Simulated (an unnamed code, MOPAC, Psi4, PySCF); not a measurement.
Dimer: H2O (SMILES O) (first 3 atoms) with C2H4 (SMILES C=C); geometry from B3LYP-D3(BJ)/def2-TZVP, rigid monomers moved along the line of their centres of mass till H3···C5 is 2.24 Å.
(charge 0, multiplicity 1):
```xyz
9

O      0.13675     0.07344    -0.50662
H     -0.67680     0.52213    -0.75764
H      0.11648     0.04018     0.45891
C     -0.30814    -0.57715     2.56735
C      0.32018     0.59024     2.61756
H     -1.38763    -0.64600     2.62917
H      0.23164    -1.51096     2.46630
H      1.39980     0.65944     2.55974
H     -0.21994     1.52355     2.72234
```

```csv
level,interaction energy (kcal/mol),"minus MP2/CBS(aug-cc-pVDZ, aug-cc-pVTZ) + ΔCCSD(T)/aug-cc-pVDZ",cost
PM6,-0.38,1.35,-
PM7,-0.81,0.92,-
HF/6-31G* (no counterpoise),-0.16,1.57,-
PBE/def2-TZVPPD,-1.82,-0.09,×1
r2SCAN/def2-TZVPPD,-2.16,-0.44,×2
r2SCAN-D3(BJ)/def2-TZVPPD,-2.48,-0.75,×2
B3LYP/6-31G* (no counterpoise),-2.24,-0.51,-
B3LYP/6-311+G** (no counterpoise),-1.00,0.73,-
wB97M-V/def2-TZVPPD,-1.89,-0.16,×3
MP2/6-31G*,0.00,1.73,-
MP2/aug-cc-pVDZ,-1.19,0.54,-
"MP2/CBS(aug-cc-pVDZ, aug-cc-pVTZ)",-2.07,-0.34,-
"MP2/CBS(aug-cc-pVDZ, aug-cc-pVTZ) + ΔCCSD(T)/aug-cc-pVDZ",-1.73,0.00,×7
SAPT0/jun-cc-pV(D+d)Z,-0.99,0.74,-
```

 The comparison column counts from a level with limits of its own.

The rows run from -2.48 (r2SCAN-D3(BJ)/def2-TZVPPD) to 0.00 kcal/mol (MP2/6-31G*). The dispersion term adds -0.31 in r2SCAN-D3(BJ). The 3 functionals in def2-TZVPPD without D3 or D4 span 0.35, from r2SCAN to PBE.

Counterpoise-corrected where a basis set is named; no monomer relaxation. Rows marked so take none.

Frozen-core correlation. CBS(a, b) extrapolates the correlation energy as X⁻³ and adds the Hartree–Fock energy of set b. Rows in 6-311+G**, 6-31G* carry no dispersion term and start afresh at each structure (6-31G* with six Cartesian d functions). MP2/6-31G* freezes PySCF's default core. The state that PM6, PM7 reach isn't checked; PM7 holds dispersion and hydrogen-bond terms.

The values were computed with the unnamed code (Gaussian orbitals); MOPAC for PM6, PM7 (differences of heats of formation); Psi4 for SAPT; PySCF for 6-311+G** rows, 6-31G* rows, the dispersion terms. Each number belongs to the level named beside it.

Costs are rough ratios of core time to PBE/def2-TZVPPD (about 4 s over the structures, on one shared machine); a dash marks a level with no comparable run of its own.

The unnamed code is a first-principles code.
